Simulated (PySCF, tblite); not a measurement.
# CH3BCl2O: bond homolysis, EPR parameters, part 4 of 4

tblite 0.8.0 and PySCF 2.14.0. Atoms count from 0. The steps go on from the part before.

### 32 Bond homolysis: M06-2X/def2-TZVP

This step combines the energies above: geometries from PBE0-D3(BJ)/def2-SVP, zero-point and thermal terms from PBE0-D3(BJ)/def2-SVP.

Job settings and geometry (Å):

```
{"job": {"kind": "bd", "cap": 8, "geom": {"xc": "PBE0", "basis": "def2-SVP", "d3": "d3bj", "grid": 1}, "hess": 1, "level": {"xc": "M06-2X", "basis": "def2-TZVP", "grid": 3}}, "charge": 0, "multiplicity": 1}
C     -1.089873    -0.333624     0.153760
O      0.292131    -0.599058     0.207718
B      1.279391     0.238476    -0.098164
Cl     0.991858     1.899078    -0.628658
Cl     2.930896    -0.340971     0.033446
H     -1.559217    -1.048926    -0.536935
H     -1.295225     0.692098    -0.185765
H     -1.517649    -0.480466     1.155901
```

Output (the driver's rows laid out field by field):

```text
homolysis bond by bond, M06-2X/def2-TZVP // PBE0-D3(BJ)/def2-SVP

row 1
  atoms                   2 3
  elements                B Cl
  length                  1.7668
  fragments               formula CH3BClO, charge 0, multiplicity 2, smiles CO[B]Cl, kept yes, pieces 1, point_group Cs, largest_spin B 0.907; formula Cl, charge 0, multiplicity 2, smiles [Cl], kept yes, pieces 1
  electronic              502.98
  zero_kelvin             494.21
  enthalpy                497.84
  free_energy             455.92

row 2
  atoms                   1 2
  elements                O B
  length                  1.3303
  fragments               formula CH3O, charge 0, multiplicity 2, smiles C[O], kept yes, pieces 1, point_group Cs, largest_spin O 0.914; formula BCl2, charge 0, multiplicity 2, smiles Cl[B]Cl, kept yes, pieces 1, point_group C2v, largest_spin B 0.903
  electronic              587.06
  zero_kelvin             564.24
  enthalpy                567.44
  free_energy             516.21

row 3
  atoms                   0 5
  elements                C H
  length                  1.0995
  fragments               formula CH2BCl2O, charge 0, multiplicity 2, smiles [CH2]OB(Cl)Cl, kept yes, pieces 1, point_group Cs, largest_spin C 0.953; formula H, charge 0, multiplicity 2, smiles [H], kept yes, pieces 1
  electronic              439.96
  zero_kelvin             400.69
  enthalpy                407.42
  free_energy             371.29

row 4
  atoms                   0 1
  elements                C O
  length                  1.4083
  fragments               formula CH3, charge 0, multiplicity 2, smiles [CH3], kept yes, pieces 1, point_group D3h, largest_spin C 1.111; formula BCl2O, charge 0, multiplicity 2, smiles [O]B(Cl)Cl, kept yes, pieces 1, point_group C2v, largest_spin Cl 0.512
  electronic              546.01
  zero_kelvin             515.48
  enthalpy                521.93
  free_energy             474.31
```

Wall time 8.3 min (1 thread of Arm Neoverse V1, shared host).

Some single points behind these values are not shown above.

Dissociation energies (kJ/mol, gas phase, 298 K for the thermal columns):

| bond | fragments | electronic | enthalpy | free energy |
| --- | --- | --- | --- | --- |
| B2–Cl3 | CO[B]Cl + [Cl] | 503.0 | 497.8 | 455.9 |
| O1–B2 | C[O] + Cl[B]Cl | 587.1 | 567.4 | 516.2 |
| C0–H5 | [CH2]OB(Cl)Cl + [H] | 440.0 | 407.4 | 371.3 |
| C0–O1 | [CH3] + [O]B(Cl)Cl | 546.0 | 521.9 | 474.3 |

### 33 EPR parameters (CH₂BCl₂O radical): UKS B3LYP, pcH-1 on B C Cl H O

Job settings and geometry (Å):

```
{"job": {"kind": "epr", "basis": "pcH-1"}, "charge": 0, "multiplicity": 2}
C     -0.989190    -0.062562     0.501856
O      0.308188    -0.416674     0.434884
B      1.308672     0.221330    -0.200107
Cl     1.029799     1.708076    -1.096940
Cl     2.912896    -0.471147    -0.116073
H     -1.323456     0.844376    -0.003685
H     -1.629874    -0.740192     1.062326
```

Method: UKS B3LYP, pcH-1 on B C Cl H O, non-relativistic, mean-field spin-orbit, GIAO.

Standard output:

```text
UKS, coarse grid
  cycle   1  E = -1059.80594238  |g| = 4.25e-01
  cycle   2  E = -1059.71170159  |g| = 6.59e-01
  cycle   3  E = -1059.86308270  |g| = 8.14e-02
  cycle   4  E = -1059.86498682  |g| = 4.37e-02
  cycle   5  E = -1059.86579766  |g| = 6.55e-03
  cycle   6  E = -1059.86581559  |g| = 3.68e-03
  cycle   7  E = -1059.86582251  |g| = 8.58e-04
UKS, final grid
  cycle   1  E = -1059.86576376  |g| = 9.23e-04
  cycle   2  E = -1059.86576352  |g| = 1.25e-03
  cycle   3  E = -1059.86576419  |g| = 1.44e-04
  cycle   4  E = -1059.86576420  |g| = 8.13e-05
  cycle   5  E = -1059.86576421  |g| = 2.67e-05
E = -1059.86576421 Eh   <S^2> = 0.7538 (exact 0.7500)
g shifts (ppm)      1          2          3
  rmc          -162       -162       -162
  gc              4         40         40
  oz_so         -94        659       2003
  total        -252        537       1882
hyperfine (MHz)  atom isotope    a_iso     a_fc   dipolar eigenvalues
    0   13C      95.17      95.30    -82.90    -79.99    162.90
    1   17O      -1.49      -1.56    -25.88     12.23     13.65
    2   11B       5.96       5.92     -8.15     -3.52     11.68
    3  35Cl       0.00      -0.00     -1.65     -0.73      2.39
    4  35Cl       0.91       0.89     -4.47     -3.11      7.58
    5    1H     -67.30     -67.31    -36.47     -1.51     37.98
    6    1H     -68.47     -68.48    -37.33     -1.23     38.56
```

Run time: 18 s. Hardware: 1 thread of Arm Neoverse V1, shared host; peak memory 0.68 GiB.

Principal g values 2.00207, 2.00286, 2.00420; g(iso) = 2.00304, against 2.00232 for a free electron.

Hyperfine couplings; where a row names several nuclei, a(iso) is their mean (it holds for fast rotation or exchange) and the dipolar term the largest among them:

| nuclei | isotope | a(iso) (MHz) | a(iso) (G, at g = 2.0023) | largest dipolar term (MHz) |
| --- | --- | --- | --- | --- |
| C0 | 13C | 95.2 | 34.0 | 162.9 |
| H5, H6 | 1H | -67.9 | -24.2 | 38.6 |
| B2 | 11B | 6.0 | 2.1 | 11.7 |
| O1 | 17O | -1.5 | -0.5 | -25.9 |
| Cl3, Cl4 | 35Cl | 0.5 | 0.2 | 7.6 |

Mulliken spin populations:

| atom | value (e) |
| --- | --- |
| C0 | 0.98 |
| O1 | 0.02 |
| B2 | 0.08 |
| Cl3 | 0.00 |
| Cl4 | 0.01 |
| H5 | -0.04 |
| H6 | -0.05 |

In first order the couplings over 0.8 MHz of 1H, 11B give 12 distinct lines over 54.8 G, if the averaged nuclei exchange fast.

### 34 Spectra of the species

Job settings and geometry (Å):

```
{"job": {"kind": "bd", "cap": 8, "geom": {"xc": "PBE0", "basis": "def2-SVP", "d3": "d3bj", "grid": 1}, "hess": 1, "level": {"xc": "M06-2X", "basis": "def2-TZVP", "grid": 3}, "spectra": true}, "charge": 0, "multiplicity": 1}
C     -1.089873    -0.333624     0.153760
O      0.292131    -0.599058     0.207718
B      1.279391     0.238476    -0.098164
Cl     0.991858     1.899078    -0.628658
Cl     2.930896    -0.340971     0.033446
H     -1.559217    -1.048926    -0.536935
H     -1.295225     0.692098    -0.185765
H     -1.517649    -0.480466     1.155901
```

Standard output:

```text
epr [CH2]OB(Cl)Cl +0: UKS B3LYP, pcH-1 on B C Cl H O, non-relativistic, mean-field spin-orbit, GIAO
```

It took 18 s on 1 thread of Arm Neoverse V1, shared host; peak memory 0.68 GiB.

This step only lists the spectra that were run on the species above.

### 35 Outcome

The summary covers parts 1 to 4.

```
                                     quantity                  value
    strongest single infrared mode (GFN2-xTB)  1294 cm⁻¹, 337 km/mol
                 zero-point energy (GFN2-xTB)          29.3 kcal/mol
                                  point group                     Cs
         rotational constants (main isotopes)   3.75, 2.43, 1.49 GHz
        surface potential, least and greatest     -0.76 V and 1.18 V
bond enthalpy (ΔH), B2–Cl3 (M06-2X/def2-TZVP)           497.8 kJ/mol
 bond enthalpy (ΔH), O1–B2 (M06-2X/def2-TZVP)           567.4 kJ/mol
 bond enthalpy (ΔH), C0–H5 (M06-2X/def2-TZVP)           407.4 kJ/mol
 bond enthalpy (ΔH), C0–O1 (M06-2X/def2-TZVP)           521.9 kJ/mol
```

In words: All 18 modes are real, so the xTB geometry is a minimum. The strongest single mode, at 1294 cm⁻¹, moves mainly O1 and B2. Unscaled tight-binding wavenumbers are off by several per cent, some by more. Its intensities can rank the bands wrongly. Relaxing lowered the energy by 0.026 eV in 3 steps; the close pair that moved most is B2–Cl4, from 1.728 to 1.755 Å (PBE0/def2-SVP). At M06-2X/def2-TZVP the bond enthalpy (ΔH) runs from 407.4 kJ/mol (C0–H5) to 567.4 kJ/mol (O1–B2).
